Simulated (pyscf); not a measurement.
## 1,1-elimination: H₂B–PH₂ → PH₃ + BH [singlet]

Gas phase, singlet surface, charge 0. Bonds broken: P1–B2, B2–H5. Bonds formed: P1–H5. Optimised with ωB97X-D3(BJ)/def2-SVP in PySCF. Correlated levels are frozen-core, on RHF or UHF. ΔMP2 is the change of the MP2 total energy from the triple- to the quadruple-zeta basis.

Transition state (Å):

```xyz
6

P     -0.9324    -0.5248    -0.3064
B     -0.3741     1.1927     0.0235
H     -0.9179    -1.8856     0.2098
H     -1.5293    -0.7698    -1.5600
H     -1.9354     0.5006     0.1032
H      0.0455     1.2924     1.1587
```

One imaginary mode, 1139i cm⁻¹; descent along it reached the two sides named, in the forms told below. The reactant-side lengths are taken where the descent stopped, short of the relaxed minimum, in which P–B is longer than at the saddle.

```tsv
bond	change	reactant side (Å)	saddle	product side
P1–B2	breaks	1.822	1.836	1.971
B2–H5	breaks	1.219	1.710	2.7
P1–H5	forms	2.6	1.492	1.411
```

Electronic energies relative to the reactant's lowest minimum found (kcal/mol):

| level | barrier | reaction energy | reverse barrier |
|---|---|---|---|
| ωB97X-D3(BJ)/def2-TZVP | 86.2 | +96.1 | -10.0 |
| PBE/def2-TZVP | 77.4 | +99.8 | -22.4 |
| r²SCAN/def2-TZVP | 80.6 | +101.8 | -21.2 |
| B3LYP-D3(BJ)/def2-TZVP | 83.5 | +95.2 | -11.7 |
| PBE0-D3(BJ)/def2-TZVP | 81.7 | +100.1 | -18.4 |
| M06-2X/def2-TZVP | 84.9 | +93.9 | -9.1 |
| ωB97M-D3(BJ)/def2-TZVP | 84.5 | +91.9 | -7.3 |
| HF/def2-TZVP | 97.1 | +82.2 | 14.8 |
| MP2/def2-QZVPP | 84.2 | +96.3 | -12.1 |
| CCSD/def2-TZVPP | 85.6 | +86.0 | -0.4 |
| CCSD(T)/def2-TZVPP | 83.0 | +87.9 | -4.8 |
| CCSD(T)/def2-TZVPP + ΔMP2(QZVPP) | 82.6 | +88.8 | -6.2 |

With CCSD(T)/def2-TZVPP + ΔMP2(QZVPP) energies and thermal terms (ideal gas, 1 atm, RRHO with modes under 100 cm⁻¹ raised to 100, one conformer, R ln 2 for rigid chiral ones), in kcal/mol:

```tsv
T (K)	ΔH‡	ΔG‡	ΔH	ΔG
298	80.1	79.8	+85.2	+76.1
600	79.8	79.7	+85.2	+66.9
900	79.5	79.7	+84.7	+57.9
1200	79.1	79.8	+84.0	+49.0
```

On the product side the descent ends in an adduct with a B–P contact, 20.3 kcal/mol under the separated species and 10.4 kcal/mol under the saddle at ωB97X-D3(BJ)/def2-TZVP. At every level but HF the saddle lies under the separated products, which points to a path from their complex (located at ωB97X-D3(BJ) alone), and parting the products costs more than the saddle. What is counted as broken (B–P) persists as a longer contact in the product adduct; parting that adduct is a step of its own. The same reactant has a lower saddle, at which B and P swap a hydrogen and H₂B–PH₂ forms again (barrier +42.4 kcal/mol at ωB97M-D3(BJ), against +84.5 kcal/mol here). This is the saddle that the search found; another between the same sides may lie lower. The CCSD(T) − MP2 part came from the unnamed code, without density fitting, on the same reference.
